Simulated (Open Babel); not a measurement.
# C3H8FNO (SMILES CNC(C)(O)F) at Ghemical

Aim: a structure relaxation of C3H8FNO. Input form: a Python script.

Program for the calculation: Open Babel 3.2.1.

6 further runs of the same task are left out: 2 that didn't finish, 4 set aside as unsound or not needed.

## 1. The structure to begin with

The species is C3H8FNO (14 atoms), meant as a singlet with charge 0. SMILES: `CNC(C)(O)F`. All atoms were displaced at random from a relaxed shape. The run starts from this shape.

Bond lengths: C1–N2 1.429 Å, N2–C3 1.410 Å, C3–C4 1.454 Å, C3–O5 1.383 Å, C3–F6 1.373 Å, C1–H7 1.203 Å, C1–H8 1.098 Å, C1–H9 1.053 Å, N2–H10 1.122 Å, C4–H11 1.070 Å, C4–H12 1.104 Å, C4–H13 1.051 Å, O5–H14 0.842 Å. Some angles: C1–N2–C3 124.2°, N2–C3–C4 111.0°, N2–C3–O5 105.8°, N2–C3–F6 104.3°, C4–C3–O5 115.0°, C4–C3–F6 113.1°, O5–C3–F6 106.9°, C1–N2–H10 101.8°, C3–N2–H10 115.2°, N2–C1–H7 106.1°.

## 2. A structure relaxation at Ghemical

Contents of mol.sdf:

```

     RDKit          3D

 14 13  0  0  0  0  0  0  0  0999 V2000
   -0.6634    1.2177    1.1316 C   0  0  0  0  0  0  0  0  0  0  0  0
   -0.0207    0.9094   -0.1073 N   0  0  0  0  0  0  0  0  0  0  0  0
   -0.0819   -0.3492   -0.7398 C   0  0  2  0  0  0  0  0  0  0  0  0
    0.6696   -1.3451    0.0066 C   0  0  0  0  0  0  0  0  0  0  0  0
    0.3529   -0.1400   -2.0354 O   0  0  0  0  0  0  0  0  0  0  0  0
   -1.4240   -0.6295   -0.8105 F   0  0  0  0  0  0  0  0  0  0  0  0
   -0.1598    0.5009    1.9565 H   0  0  0  0  0  0  0  0  0  0  0  0
   -1.6909    0.8470    1.0191 H   0  0  0  0  0  0  0  0  0  0  0  0
   -0.4535    2.1608    1.5495 H   0  0  0  0  0  0  0  0  0  0  0  0
    1.0139    1.3078    0.0649 H   0  0  0  0  0  0  0  0  0  0  0  0
    0.6410   -2.2653   -0.5379 H   0  0  0  0  0  0  0  0  0  0  0  0
    0.2076   -1.6312    0.9678 H   0  0  0  0  0  0  0  0  0  0  0  0
    1.7048   -1.1780    0.0837 H   0  0  0  0  0  0  0  0  0  0  0  0
   -0.2283    0.3929   -2.3306 H   0  0  0  0  0  0  0  0  0  0  0  0
  2  1  1  0
  3  2  1  0
  4  3  1  0
  5  3  1  0
  3  6  1  6
  7  1  1  0
  8  1  1  0
  9  1  1  0
 10  2  1  0
 11  4  1  0
 12  4  1  0
 13  4  1  0
 14  5  1  0
M  END
$$$$
```

Contents of minimise.py:

```python
import json, sys
from openbabel import openbabel as ob, pybel

m = next(pybel.readfile("sdf", "mol.sdf"))
start = [list(a.coords) for a in m.atoms]
symbols = [ob.GetSymbol(a.atomicnum) for a in m.atoms]
print("formula", m.formula, " perceived SMILES", m.write("can").split()[0])

ff = ob.OBForceField.FindForceField("Ghemical")
if not ff.Setup(m.OBMol):
    sys.exit("force field parameters are missing for this molecule")
unit = ff.GetUnit()
to_kcal = 1.0 if unit.startswith("kcal") else 1 / 4.184
e0 = ff.Energy()
print(f"start energy {e0:.5f} {unit}")
path = []
ff.ConjugateGradientsInitialize(5000, 0.0001)
step, going = 0, True
while going and step < 5000:
    going = ff.ConjugateGradientsTakeNSteps(50)
    step += 50
    ff.GetCoordinates(m.OBMol)
    path.append((step, ff.Energy() * to_kcal, [list(a.coords) for a in m.atoms]))
    print(f"step {step:5d}  E = {ff.Energy():12.5f} {unit}")
done = step < 5000
print("converged" if done else "step limit reached")
terms = dict(bond=ff.E_Bond(), angle=ff.E_Angle(), stretch_bend=ff.E_StrBnd(), torsion=ff.E_Torsion(), out_of_plane=ff.E_OOP(), van_der_waals=ff.E_VDW(), electrostatic=ff.E_Electrostatic())
for k, e in terms.items():
    print(f"{k:<15} {e:12.5f} {unit}")
print(f"{'total':<15} {ff.Energy():12.5f} {unit}")
print(m.write("xyz"))
out = dict(symbols=symbols, start=start, start_energy=e0 * to_kcal, energy=ff.Energy() * to_kcal, energy_term_names=list(terms), energy_terms=[e * to_kcal for e in terms.values()])
out.update(final=[list(a.coords) for a in m.atoms], path=path, success=done)
json.dump(out, open("results.json", "w"))
```

On the command line:

```sh
$ python minimise.py
```

Output:

```text
formula C3H8FNO  perceived SMILES CN[C@@](F)(O)C
start energy 233.41761 kJ/mol
step    50  E =     -5.83726 kJ/mol
step   100  E =     -5.93954 kJ/mol
step   150  E =     -6.00410 kJ/mol
step   200  E =     -6.01669 kJ/mol
converged
bond                 0.21248 kJ/mol
angle                4.22798 kJ/mol
stretch_bend         0.00000 kJ/mol
torsion              0.93233 kJ/mol
out_of_plane         0.00000 kJ/mol
van_der_waals        1.75531 kJ/mol
electrostatic      -13.14479 kJ/mol
total               -6.01669 kJ/mol
14

C         -0.65476        1.15074        1.22279
N          0.02212        1.01170       -0.07909
C         -0.12784       -0.30506       -0.72845
C          0.66559       -1.40904        0.00390
O          0.36696       -0.20403       -2.06759
F         -1.44151       -0.65464       -0.78223
H         -0.18432        0.50803        1.98087
H         -1.71858        0.88707        1.12848
H         -0.57763        2.19818        1.55090
H          1.06912        1.26202        0.01859
H          0.59388       -2.34261       -0.57384
H          0.25209       -1.58209        1.00771
H          1.72383       -1.12025        0.08810
H         -0.13323        0.44605       -2.54749
```

Wall time 0.16 s (1 thread of Intel Xeon Platinum 8259CL at 2.50GHz (Skylake/Cascade Lake), shared host).

The path in brief:

| step | energy from the first frame kept (eV) |
| --- | --- |
| 50 | 0.0000 |
| 100 | -0.0011 |
| 150 | -0.0017 |
| 200 | -0.0019 |

After the run. Bond lengths: C1–N2 1.474 Å, N2–C3 1.476 Å, C3–C4 1.544 Å, C3–O5 1.431 Å, C3–F6 1.360 Å, C1–H7 1.100 Å, C1–H8 1.100 Å, C1–H9 1.100 Å, N2–H10 1.081 Å, C4–H11 1.100 Å, C4–H12 1.099 Å, C4–H13 1.100 Å, O5–H14 0.950 Å. Some angles: C1–N2–C3 115.2°, N2–C3–C4 112.1°, N2–C3–O5 108.3°, N2–C3–F6 110.2°, C4–C3–O5 108.5°, C4–C3–F6 109.3°, O5–C3–F6 108.4°, C1–N2–H10 110.1°, C3–N2–H10 110.2°, N2–C1–H7 110.9°.

## 3. Summary of results

At Ghemical:

| quantity | value |
| --- | --- |
| steric energy (arbitrary zero) | -0.00229 Eh |

At the final geometry: Bond lengths: C1–N2 1.474 Å, N2–C3 1.476 Å, C3–C4 1.544 Å, C3–O5 1.431 Å, C3–F6 1.360 Å, C1–H7 1.100 Å, C1–H8 1.100 Å, C1–H9 1.100 Å, N2–H10 1.081 Å, C4–H11 1.100 Å, C4–H12 1.099 Å, C4–H13 1.100 Å, O5–H14 0.950 Å. Some angles: C1–N2–C3 115.2°, N2–C3–C4 112.1°, N2–C3–O5 108.3°, N2–C3–F6 110.2°, C4–C3–O5 108.5°, C4–C3–F6 109.3°, O5–C3–F6 108.4°, C1–N2–H10 110.1°, C3–N2–H10 110.2°, N2–C1–H7 110.9°. The optimisation took 200 steps and changed the energy by -2.482 eV.
